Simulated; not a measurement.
Anti-La2O3-type Mg3Sb2 was calculated with RPBE (plane waves, PAW).

Settings: plane-wave cutoff 520 eV, 12×12×6 k mesh (along the axes of the cell as run), Fermi–Dirac smearing 0.01 eV, scalar-relativistic PAW data made under PBE.

Cell (relaxed at this level):

```xyz
5
Lattice="2.3203 -4.0190 0.0000 2.3203 4.0190 0.0000 0.0000 0.0000 7.3426" Properties=species:S:1:pos:R:3 pbc="T T T"
Mg     0.0000     0.0000     0.0000
Mg     2.3203     1.3397     4.6460
Mg     2.3203    -1.3397     2.6966
Sb     2.3203     1.3397     1.6642
Sb     2.3203    -1.3397     5.6784
```

**Question.** Predict the bulk modulus, band gap, smallest direct gap on the k points sampled and pressure derivative B′ of the bulk modulus.

**Answer.** 
- bulk modulus: 39.1 GPa
- band gap: 0.14 eV
- smallest direct gap on the k points sampled: 0.97 eV
- pressure derivative B′ of the bulk modulus: 4.3

Note: the bulk modulus comes from volumes at which shape and atoms were relaxed.

Spin–orbit coupling is not included; it can close the smallest gap of 0.14 eV.

Computed values are for the static lattice.
